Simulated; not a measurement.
Input file:

```yaml
crystal:
  periodic: [false, false, false]
  atoms:
    - {symbol: P, position_ang: [0.000000, 0.000000, 0.000000]}
    - {symbol: H, position_ang: [0.000000, 0.000000, 1.428200]}
basis:
  gaussian: {orbitals: cc-pVDZ}
correlation: {method: fic_mrcisd_q, electrons: outside_noble_gas, active_space: {window: {electrons: 2, orbitals: 2}, states: [{multiplicity: 1, irrep: Sigma, weights: [1]}]}}
scf: {lower_state_search: off}
```

```sh
$ dft run in.yaml --threads 1 --pin off --events-out ev --progress --plain --max-ram 2393MiB
```

Question: One thing in this input was set wrong on purpose, beside settings that are merely unusual. What is the gravest fault, and what does the program do?

Answer: Irrep not in the group. How the run ends: stopped by an error.
```
these checks for a lower state are left out or cut short: stability, starts, cluster_reference, orbital_swaps, neighbouring_geometries, increment
396 factors; integrals over basis functions are off by at most 1.6e-7 eV
mean field evaluation 1: about -9284.6276 eV, gradient 5.9e0 eV
mean field evaluation 2: about -9284.6279 eV, gradient 5.9e0 eV
mean field evaluation 4: about -9284.8059 eV, gradient 3.0e-1 eV
mean field evaluation 8: about -9284.8064 eV, gradient 8.3e-7 eV
mean field -9284.80638483 eV, -341.2103411747 hartree, gradient 1.1e-6 eV, S^2 0.000000; 0 other end points of the search recorded, 0 dependent functions left out
reference -9284.80638483 eV, -341.2103411747 hartree; 8, 8 occupied and 15, 15 virtual orbitals, 396 factors
Error: the irrep Sigma is not accepted for these orbitals, which take A1, B1, B2, A2, or 1 to 4
```

Run time: a run of the calculation behind this (2 atoms in its input) lasted 0.09 s of wall time on one thread of AMD EPYC 9R45. The host was shared with other jobs. The program was a development build.
